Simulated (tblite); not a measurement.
**C2HF2S− (SMILES FC(F)=C[S-]): GFN1-xTB**

Aim: the vertical singlet–triplet gap of C2HF2S− at GFN1-xTB, from 2 runs. The job is set up through a Python script.

Program for the calculation: tblite 0.8.0.

7 further runs of the same task are left out: 7 set aside as unsound or not needed.

**1. The structure to begin with**

The species is C2HF2S− (6 atoms), meant as a singlet with charge -1. As SMILES, `FC(F)=C[S-]`. The coordinates come from a GFN2-xTB relaxation.

Bond lengths: F1–C2 1.379 Å, C2–F3 1.355 Å, C2–C4 1.333 Å, C4–S5 1.698 Å, C4–H6 1.088 Å. Angles: F1–C2–F3 107.5°, F1–C2–C4 123.0°, F3–C2–C4 129.5°, C2–C4–S5 128.1°, C2–C4–H6 114.6°, S5–C4–H6 117.3°.

**2. Energy and gradient at GFN1-xTB**

Input file script.py:

```python
# GFN1-xTB energy and gradient
import json
import numpy as np
from tblite.interface import Calculator
from tblite.interface import symbols_to_numbers

geometry = """
F      0.348730    -0.113050     1.803540
C      0.053330    -0.419530     0.492190
F     -0.109400    -1.762020     0.414340
C     -0.038610     0.501940    -0.466340
S     -0.393510     0.270300    -2.110730
H      0.139470     1.522360    -0.133000
"""
lines = [l.split() for l in geometry.strip().splitlines()]
symbols = [l[0] for l in lines]
numbers = np.array(symbols_to_numbers(symbols))
positions = np.array([l[1:4] for l in lines], float) / 0.5291772

calculator = Calculator("GFN1-xTB", numbers, positions, charge=-1, uhf=0)
calculator.set("verbosity", 0)
calculator.set("accuracy", 0.1)
calculator.add("spin-polarization", 1.0)
sp = calculator.singlepoint()

print(f"total energy: {sp.get('energy') * 627.5095:.8f} kcal/mol")
eps = np.atleast_2d(sp.get("orbital-energies")) * 27.211386
occ = np.atleast_2d(sp.get("orbital-occupations"))
filled = occ.sum(axis=0) if eps.shape[0] == 1 else occ[0]
homo = np.nonzero(filled > 0.5)[0].max()
print("  MO   occupation   energy/eV")
for i in range(max(0, homo - 4), min(eps.shape[1], homo + 5)):
    print(f"{i + 1:4d} {filled[i]:10.4f} {eps[0, i]:12.4f}")
mu = sp.get("dipole") * 2.541746
print(f"Dipole moment: {np.linalg.norm(mu):.4f} D, components " + " ".join(f"{c:.4f}" for c in mu))
q = sp.get("charges")
g = sp.get("gradient")
print("atom     charge      dE/dx        dE/dy        dE/dz   (Eh/bohr)")
for i, s in enumerate(symbols):
    print(f"{s:<2}{i + 1:<3} {q[i]:9.4f} {g[i, 0]:12.7f} {g[i, 1]:12.7f} {g[i, 2]:12.7f}")
print(f"gradient norm {np.linalg.norm(g):.6f} Eh/bohr")
out = {k: np.asarray(sp.get(k)).tolist() for k in ("energy", "gradient", "charges", "dipole", "orbital-energies", "orbital-occupations")}
out.update(symbols=symbols, positions=(positions * 0.529177210903).tolist())
json.dump(out, open("results.json", "w"))
```

Started as:

```bash
$ python script.py
```

Output:

```text
total energy: -11871.76906092 kcal/mol
  MO   occupation   energy/eV
  11     1.0000      -8.7238
  12     1.0000      -7.0343
  13     1.0000      -6.4101
  14     1.0000      -3.4662
  15     1.0000      -3.4294
  16     0.0000      -0.0594
  17     0.0000       2.4566
  18     0.0000       3.4455
  19     0.0000       4.8853
Dipole moment: 4.4727 D, components 0.9738 1.2167 4.1923
atom     charge      dE/dx        dE/dy        dE/dz   (Eh/bohr)
F 1     -0.3446   -0.0006441   -0.0009928   -0.0026310
C 2      0.3050   -0.0013773   -0.0027030   -0.0054732
F 3     -0.3110    0.0007685    0.0029275    0.0022717
C 4     -0.0280    0.0001454    0.0004519    0.0003976
S 5     -0.5940    0.0024324    0.0022627    0.0109419
H 6     -0.0274   -0.0013249   -0.0019462   -0.0055071
gradient norm 0.015127 Eh/bohr
```

It took 0.31 s on 1 thread of Intel Xeon at 2.70GHz, shared host.

**3. The triplet, same level**

Input file input.xyz:

```xyz
6
start geometry
F      0.348730    -0.113050     1.803540
C      0.053330    -0.419530     0.492190
F     -0.109400    -1.762020     0.414340
C     -0.038610     0.501940    -0.466340
S     -0.393510     0.270300    -2.110730
H      0.139470     1.522360    -0.133000
```

Input file run.py:

```python
"""GFN1-xTB energy and gradient"""
import json
import numpy as np
from tblite.interface import Calculator
from tblite.interface import symbols_to_numbers

symbols = list(map(str, np.loadtxt("input.xyz", skiprows=2, usecols=0, dtype=str, ndmin=1)))
numbers = np.array(symbols_to_numbers(symbols))
positions = np.loadtxt("input.xyz", skiprows=2, usecols=(1, 2, 3), ndmin=2) / 0.529177210903

calculator = Calculator("GFN1-xTB", numbers, positions, charge=-1, uhf=2)
calculator.set("verbosity", 0)
calculator.set("accuracy", 0.1)
calculator.add("spin-polarization", 1.0)
wfn = calculator.singlepoint()

print(f"Total energy: {wfn.get('energy') * 27.211386:.8f} eV")
eps = np.atleast_2d(wfn.get("orbital-energies")) * 27.211386
occ = np.atleast_2d(wfn.get("orbital-occupations"))
filled = occ.sum(axis=0) if eps.shape[0] == 1 else occ[0]
homo = np.nonzero(filled > 0.5)[0].max()
print("  MO   occupation   energy/eV")
for i in range(max(0, homo - 4), min(eps.shape[1], homo + 5)):
    print(f"{i + 1:4d} {filled[i]:10.4f} {eps[0, i]:12.4f}")
mu = wfn.get("dipole") * 2.541746
print(f"|mu|: {np.linalg.norm(mu):.4f} D, components " + " ".join(f"{c:.4f}" for c in mu))
q = wfn.get("charges")
g = wfn.get("gradient")
print("atom     charge      dE/dx        dE/dy        dE/dz   (Eh/bohr)")
for i, s in enumerate(symbols):
    print(f"{s:<2}{i + 1:<3} {q[i]:9.4f} {g[i, 0]:12.7f} {g[i, 1]:12.7f} {g[i, 2]:12.7f}")
print(f"gradient norm {np.linalg.norm(g):.6f} Eh/bohr")
out = {k: np.asarray(wfn.get(k)).tolist() for k in ("energy", "gradient", "charges", "dipole", "orbital-energies", "orbital-occupations")}
out.update(symbols=symbols, positions=(positions * 0.529177210903).tolist())
json.dump(out, open("results.json", "w"))
```

Started as:

```bash
$ python run.py
```

Output:

```text
Total energy: -511.33540237 eV
  MO   occupation   energy/eV
  12     1.0000      -7.2494
  13     1.0000      -6.2864
  14     1.0000      -4.2961
  15     1.0000      -4.0222
  16     1.0000       0.1189
  17     0.0000       2.4115
  18     0.0000       3.7523
  19     0.0000       4.9688
  20     0.0000       5.9598
|mu|: 2.6642 D, components 0.5895 1.0241 2.3878
atom     charge      dE/dx        dE/dy        dE/dz   (Eh/bohr)
F 1     -0.3445   -0.0014169   -0.0033171   -0.0056512
C 2      0.3028   -0.0098754    0.0913747   -0.0977027
F 3     -0.3211    0.0022492    0.0132600    0.0036354
C 4     -0.2137    0.0039646   -0.1091739    0.0787725
S 5     -0.3906    0.0060282    0.0094992    0.0248255
H 6     -0.0329   -0.0009497   -0.0016430   -0.0038795
gradient norm 0.192699 Eh/bohr
```

It took 0.17 s on 1 thread of Intel Xeon at 2.70GHz, shared host.

**4. Summary of results**

Level: GFN1-xTB.

| quantity | value |
| --- | --- |
| singlet: total energy | -18.91887 Eh |
| singlet: HOMO energy | -3.43 eV |
| singlet: LUMO energy | -0.06 eV |
| singlet: HOMO–LUMO gap | 3.37 eV |
| singlet: largest force on an atom | 0.588 eV/Å |
| triplet: total energy | -18.79123 Eh |
| triplet: HOMO energy (as the program lists it) | 0.12 eV |
| triplet: LUMO energy (as the program lists it) | 2.41 eV |
| triplet: largest force on an atom | 6.926 eV/Å |
| vertical energy of the triplet above the singlet | 3.473 eV |

At this shape the triplet lies 3.47 eV (335 kJ/mol) above the singlet. The largest force (singlet) is 0.59 eV/Å: the shape isn't a stationary point for this species at this level. Mulliken charges (singlet) run from -0.59 on S5 to +0.30 on C2. The HOMO (triplet) lies at positive energy, 0.12 eV: the electron is unbound at this level or held by a compact basis; values depend on the basis.
